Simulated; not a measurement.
`CSC=O`, charge 0, multiplicity 1.

Problem. Give a relaxed structure at PBE0-D4/def2-TZVP (the Gaussian-basis code of the program). (Estimate.)

Solution. Computed: 
Z-matrix (Å, degrees):
```
C
S 1 1.795
H 1 1.089 2 110.1
H 1 1.089 2 106.9 3 -119.6
H 1 1.089 2 110.1 3 120.9
C 2 1.751 1 99.5 3 -60.3
O 6 1.199 2 125.6 1 0.0
H 6 1.106 2 111.0 1 -180.0
```
Point group Cs.

Wall time of a run on this molecule: PBE0-D4/def2-TZVP vibrational analysis, 93 s. It ran on 2 threads of Arm Neoverse V1. Shared host; development build.
